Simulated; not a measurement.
input.yaml

```yaml
crystal:
  periodic: [false, false, false]
  atoms:
    - { symbol: C, position_ang: [-0.6779, 0.4529, -0.2995] }
    - { symbol: Si, position_ang: [1.0462, 0.0809, -0.5784] }
    - { symbol: O, position_ang: [1.5327, -1.2015, 0.3228] }
    - { symbol: H, position_ang: [-1.2992, -0.3359, -0.5722] }
    - { symbol: H, position_ang: [-1.029, 1.342, -0.9454] }
    - { symbol: H, position_ang: [-0.9206, 0.7742, 0.7324] }
    - { symbol: H, position_ang: [2.34887, 0.53058, -0.99606] }
basis:
  gaussian: { orbitals: def2-TZVP }
hamiltonian:
  xc: pbe
relax:
  f_tol: 0.02
  max_steps: 50
```

Launched with:

```bash
$ dft run input.yaml --threads 2 --pin off --max-ram 3072MiB --backend cpu --events-out ev --progress --plain --runs-dir out
```

Hardware: 2 threads of Arm Neoverse V1, with other jobs on the host.

Task: Roughly how long does this run take, and how much memory?

Result: 31 s, with a peak of 0.18 GiB, for 20 ionic steps.
